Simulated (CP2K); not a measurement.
# C3H3NO (oxazole) at 5 levels

We compute a comparison of 5 runs (HF/3-21G, AM1, DFTB2-UFF, GFN2-xTB, PM6) of C3H3NO (oxazole). 

The results are computed with CP2K 2026.2.

2 further runs of the same task are left out: 2 set aside as unsound or not needed.

## Step 1: The structure to begin with

The species is C3H3NO (8 atoms), meant as a singlet with charge 0. SMILES: `c1cocn1`. The C1–H6 distance was set to 1.940 Å, away from the relaxed value. At this shape a bond of the SMILES string is far longer than usual.

Bond lengths: C1–C2 1.348 Å, C2–O3 1.358 Å, O3–C4 1.344 Å, C1–N5 1.382 Å, C4–N5 1.285 Å, C2–H7 1.076 Å, C4–H8 1.079 Å. Angles: C1–C2–O3 107.9°, C2–C1–N5 109.0°, C2–O3–C4 104.3°, O3–C4–N5 114.7°, C1–N5–C4 104.2°, C1–C2–H7 135.2°, O3–C2–H7 117.0°, O3–C4–H8 116.9°, N5–C4–H8 128.4°.

## Step 2: A single-point energy at HF/3-21G (run 1)

gas.inp reads:

```
&force_eval
 method QUICKSTEP
 &dft
  basis_set_file_name ./3_21g.basis
  potential_file_name POTENTIAL
  ! Quickstep
  &qs
   method GAPW
   eps_default 1.0E-10
  &end qs
  &mgrid
   cutoff 280
   rel_cutoff 50
   ngrids 4
  &end mgrid
  ! cluster boundary conditions
  &poisson
   periodic NONE
   poisson_solver MULTIPOLE
  &end poisson
  &scf
   scf_guess ATOMIC
   eps_scf 1.0E-07
   max_scf 150
   added_mos 10
   &diagonalization
    algorithm STANDARD
   &end diagonalization
   &mixing
    method DIRECT_P_MIXING
    alpha 0.4
   &end mixing
  &end scf
  &xc
   &xc_functional NONE
   &end xc_functional
   &hf
    fraction 1
    &screening
     eps_schwarz 1.0E-10
    &end screening
    &memory
     max_memory 1050
    &end memory
   &end hf
  &end xc
  ! extra output
  &print
   &moments
    periodic F
    reference COM
    max_moment 1
   &end moments
   &mo ON
    energies T
    occupation_numbers T
    ndigits 6
    &each
     qs_scf 0
    &end each
    add_last NUMERIC
   &end mo
   &lowdin ON
   &end lowdin
   &hirshfeld OFF
   &end hirshfeld
  &end print
 &end dft
 ! structure
 &subsys
  &cell
   abc 10.4 11.5 8.8
   periodic NONE
  &end cell
  &coord
   C      4.788150     6.200936     4.547013
   C      5.853450     5.467636     4.165513
   O      5.393650     4.280336     3.691813
   C      4.057850     4.366836     3.816213
   N      3.635950     5.474236     4.314213
   H      4.744230     7.985264     5.307687
   H      6.919150     5.616537     4.158713
   H      3.480850     3.514736     3.492313
  &end coord
  &kind C
   basis_set 3-21G
   potential ALL
   lebedev_grid 194
   radial_grid 100
  &end kind
  &kind O
   basis_set 3-21G
   potential ALL
   lebedev_grid 194
   radial_grid 100
  &end kind
  &kind N
   basis_set 3-21G
   potential ALL
   lebedev_grid 194
   radial_grid 100
  &end kind
  &kind H
   basis_set 3-21G
   potential ALL
   lebedev_grid 194
   radial_grid 100
  &end kind
 &end subsys
&end force_eval

&global
 project_name gas
 run_type ENERGY
 print_level MEDIUM
&end global
```

The run is started by

```console
$ OMP_NUM_THREADS=1 cp2k.psmp gas.inp > gas.out
```

Standard output:

```text
CP2K| version string:                                       CP2K version 2026.2
[...]
 GLOBAL| Method name                                                        CP2K
[...]
 GLOBAL| Run type                                                         ENERGY
[...]
 DFT| Spin restricted Kohn-Sham (RKS) calculation                            RKS
 DFT| Multiplicity                                                             1
[...]
 DFT| Charge                                                                   0
[...]
 QS| Method:                                                                GAPW
[...]
 QS| Density cutoff [a.u.]:                                                140.0
[...]
 QS| Relative density cutoff [a.u.]:                                        25.0
[...]
                             - Atoms:                                          8
[...]
                             - Spherical basis functions:                     51
[...]
 Number of electrons:                                                         36
[...]
     1 P_Mix/Diag. 0.40E+00    0.8     0.76629912      -245.0591960378 -2.45E+02
[...]
    22 DIIS/Diag.  0.21E-06    0.3     0.00000010      -243.0840831339 -4.55E-13
  *** SCF run converged in    22 steps ***
[...]
  Overlap energy of the core charge distribution:               0.00000747341172
  Self energy of the core charge distribution:               -212.27935870481494
  Core Hamiltonian energy:                                    -33.81478251645129
  Hartree energy:                                              73.98420240738702
  Exchange-correlation energy:                                  0.00000000000000
  Hartree-Fock Exchange energy:                               -31.11591551415857
[...]
                     Mulliken Population Analysis
 #  Atom  Element  Kind  Atomic population                           Net charge
       1     C        1          5.870889                              0.129111
       2     C        1          5.980205                              0.019795
       3     O        2          8.633509                             -0.633509
       4     C        1          5.568765                              0.431235
       5     N        3          7.625343                             -0.625343
       6     H        4          0.909336                              0.090664
       7     H        4          0.709501                              0.290499
       8     H        4          0.702451                              0.297549
 # Total charge                             36.000000                 -0.000000
[...]
 ENERGY| Total FORCE_EVAL ( QS ) energy [hartree]           -243.084083133875311
[...]
```

It took 7.2 s on 1 thread of Arm Neoverse V1, shared host; peak memory 0.53 GiB.

## Step 3: A single-point energy at AM1 (run 2)

gas.inp reads:

```
&GLOBAL
    PROJECT gas
    RUN_TYPE ENERGY
    PRINT_LEVEL MEDIUM
&END GLOBAL

&FORCE_EVAL
    METHOD QUICKSTEP
    &DFT
        CHARGE 0
        MULTIPLICITY 1
        &QS
            METHOD AM1
            EPS_DEFAULT 1.0E-10
            &SE
                &COULOMB
                    CUTOFF [angstrom] 50
                    RC_RANGE [angstrom] 0
                &END COULOMB
                &EXCHANGE
                    CUTOFF [angstrom] 50
                    RC_RANGE [angstrom] 0
                &END EXCHANGE
            &END SE
        &END QS
        &POISSON
            PERIODIC NONE
            POISSON_SOLVER ANALYTIC
        &END POISSON
        &SCF
            SCF_GUESS ATOMIC
            EPS_SCF 1.0E-06
            MAX_SCF 80
            ADDED_MOS 2
            &DIAGONALIZATION
                ALGORITHM STANDARD
            &END DIAGONALIZATION
            &MIXING
                METHOD DIRECT_P_MIXING
                ALPHA 0.4
            &END MIXING
        &END SCF
        &PRINT
            &MOMENTS
                PERIODIC F
                REFERENCE COM
                MAX_MOMENT 1
            &END MOMENTS
            &MO ON
                ENERGIES T
                OCCUPATION_NUMBERS T
                NDIGITS 6
                &EACH
                    QS_SCF 0
                &END EACH
                ADD_LAST NUMERIC
            &END MO
            &HIRSHFELD OFF
            &END HIRSHFELD
        &END PRINT
    &END DFT
    &SUBSYS
        &CELL
            ABC [angstrom] 11.4 12.5 9.8
            PERIODIC NONE
        &END CELL
        &COORD
            C      5.288150     6.700936     5.047013
            C      6.353450     5.967636     4.665513
            O      5.893650     4.780336     4.191813
            C      4.557850     4.866836     4.316213
            N      4.135950     5.974236     4.814213
            H      5.244230     8.485264     5.807687
            H      7.419150     6.116537     4.658713
            H      3.980850     4.014736     3.992313
        &END COORD
    &END SUBSYS
&END FORCE_EVAL
```

The run is started by

```console
$ OMP_NUM_THREADS=1 cp2k.psmp -i gas.inp -o gas.out
```

Standard output:

```text
CP2K| version string:                                       CP2K version 2026.2
[...]
 GLOBAL| Method name                                                        CP2K
[...]
 GLOBAL| Run type                                                         ENERGY
[...]
                             - Atoms:                                          8
[...]
                             - Spherical basis functions:                     23
[...]
 Number of electrons:                                                         26
[...]
     1 P_Mix/Diag. 0.40E+00    0.0     0.71845012       -27.4607227816 -2.75E+01
[...]
    16 DIIS/Diag.  0.31E-06    0.0     0.00000087       -34.7748708135 -7.41E-11
  *** SCF run converged in    16 steps ***
  Core-core repulsion energy [eV]:                           1929.67711365046102
  Core Hamiltonian energy [eV]:                             -1522.60897000463819
  Two-electron integral energy [eV]:                        -2706.68100382685816
  Electronic energy [eV]:                                   -2875.94947191806750
  Total energy [eV]:                                         -946.27235826760625
  Atomic reference energy [eV]:                               951.63633456981177
  Heat of formation [kcal/mol]:                               123.69624188661410
[...]
 SE_DIPOLE| Moment [Debye]         -1.37649597      -1.08533435      -0.37050836
 SE_DIPOLE| Derivative [a.u.]       0.00000000       0.00000000       0.00000000
 ENERGY| Total FORCE_EVAL ( QS ) energy [hartree]            -34.774870813474337
[...]
```

It took 0.26 s on 1 thread of Arm Neoverse V1, shared host.

Runs 3 to 4 aren't shown in full; the table further down has their settings and results.

## Step 4: The energy at PM6 (run 5)

molecule.xyz reads:

```xyz
8

C     -0.042380     0.136573     0.057526
C      1.022920    -0.596727    -0.323974
O      0.563120    -1.784027    -0.797674
C     -0.772680    -1.697527    -0.673274
N     -1.194580    -0.590127    -0.175274
H     -0.086300     1.920900     0.818200
H      2.088620    -0.447827    -0.330774
H     -1.349680    -2.549627    -0.997174
```

molecule.inp reads:

```
&FORCE_EVAL
 METHOD QUICKSTEP
 &DFT
  # Quickstep
  &QS
   METHOD PM6
   EPS_DEFAULT 1.0E-10
   &SE
    &COULOMB
     CUTOFF [angstrom] 50
     RC_RANGE [angstrom] 0
    &END COULOMB
    &EXCHANGE
     CUTOFF [angstrom] 50
     RC_RANGE [angstrom] 0
    &END EXCHANGE
   &END SE
  &END QS
  &POISSON
   PERIODIC NONE
   POISSON_SOLVER ANALYTIC
  &END POISSON
  &SCF
   SCF_GUESS ATOMIC
   EPS_SCF 1.0E-07
   MAX_SCF 80
   ADDED_MOS 4
   &DIAGONALIZATION
    ALGORITHM STANDARD
   &END DIAGONALIZATION
   &MIXING
    METHOD DIRECT_P_MIXING
    ALPHA 0.4
   &END MIXING
  &END SCF
  # extra output
  &PRINT
   &MOMENTS
    PERIODIC F
    REFERENCE COM
    MAX_MOMENT 1
   &END MOMENTS
   &MO ON
    ENERGIES T
    OCCUPATION_NUMBERS T
    NDIGITS 6
    &EACH
     QS_SCF 0
    &END EACH
    ADD_LAST NUMERIC
   &END MO
   &HIRSHFELD OFF
   &END HIRSHFELD
  &END PRINT
 &END DFT
 &SUBSYS
  &CELL
   ABC 19.4 20.5 17.8
   PERIODIC NONE
  &END CELL
  &TOPOLOGY
   COORD_FILE_NAME molecule.xyz
   COORD_FILE_FORMAT XYZ
   &CENTER_COORDINATES
   &END CENTER_COORDINATES
  &END TOPOLOGY
 &END SUBSYS
&END FORCE_EVAL

&GLOBAL
 PROJECT molecule
 RUN_TYPE ENERGY
 PRINT_LEVEL MEDIUM
&END GLOBAL
```

The run is started by

```console
$ OMP_NUM_THREADS=1 cp2k.psmp molecule.inp > molecule.out
```

Standard output:

```text
CP2K| version string:                                       CP2K version 2026.2
[...]
 GLOBAL| Method name                                                        CP2K
[...]
 GLOBAL| Run type                                                         ENERGY
[...]
                             - Atoms:                                          8
[...]
                             - Spherical basis functions:                     23
[...]
 Number of electrons:                                                         26
[...]
     1 P_Mix/Diag. 0.40E+00    0.0     0.72596949       -25.4484618152 -2.54E+01
[...]
    23 DIIS/Diag.  0.43E-07    0.0     0.00000008       -32.0952352248 -7.11E-14
  *** SCF run converged in    23 steps ***
  Core-core repulsion energy [eV]:                           1913.28614379689657
  Core Hamiltonian energy [eV]:                             -1422.61811589948820
  Two-electron integral energy [eV]:                        -2728.04758713005594
  Electronic energy [eV]:                                   -2786.64190946451572
  Total energy [eV]:                                         -873.35576566761961
  Atomic reference energy [eV]:                               877.91668506981148
  Heat of formation [kcal/mol]:                               105.17730836486022
[...]
 SE_DIPOLE| Moment [Debye]         -1.64588841      -1.54879908      -0.54959730
 SE_DIPOLE| Derivative [a.u.]       0.00000000       0.00000000       0.00000000
 ENERGY| Total FORCE_EVAL ( QS ) energy [hartree]            -32.095235224767656
[...]
```

Run time: 0.26 s. Hardware: 1 thread of Arm Neoverse V1, shared host.

## Step 5: All runs side by side

```csv
run,level,scheme,SCF convergence threshold,energy (Eh),dipole moment (D),HOMO energy (eV),LUMO energy (eV),wall time
1,HF/3-21G,GAPW,1e-07,-243.084083,1.57,-10.00,1.80,7.2 s
2,AM1,–,1e-06,-34.774871,1.79,-9.73,-0.73,0.26 s
3,DFTB2-UFF,–,1e-06,-11.773419,1.65,–,–,0.54 s
4,GFN2-xTB,–,1e-07,-14.798778,0.91,-11.17,-8.26,0.26 s
5,PM6,–,1e-07,-32.095235,2.33,-9.78,-0.38,0.26 s
```

## Step 6: Results

```
                quantity           value
     run 5: total energy    -32.09524 Eh
    run 5: dipole moment          2.33 D
      run 5: HOMO energy        -9.78 eV
      run 5: LUMO energy        -0.38 eV
    run 5: HOMO–LUMO gap         9.40 eV
run 5: heat of formation  105.2 kcal/mol
```

In words: The dipole moment (its size) runs from 0.91 D (GFN2-xTB) to 2.33 D (PM6). Some of these are taken from atomic charges alone. Over runs 1, 2, 4, 5 the HOMO–LUMO gap runs from 2.91 eV (GFN2-xTB) to 11.80 eV (HF/3-21G). The two ends differ in method and basis and Hamiltonian. In runs 1, 2, 3, 4, 5 a closed-shell determinant meets a far-stretched bond, which it describes badly. Force-field and semi-empirical energies have zeros of their own, so their totals don't compare. All runs together took 8.5 s, the longest 7.2 s.
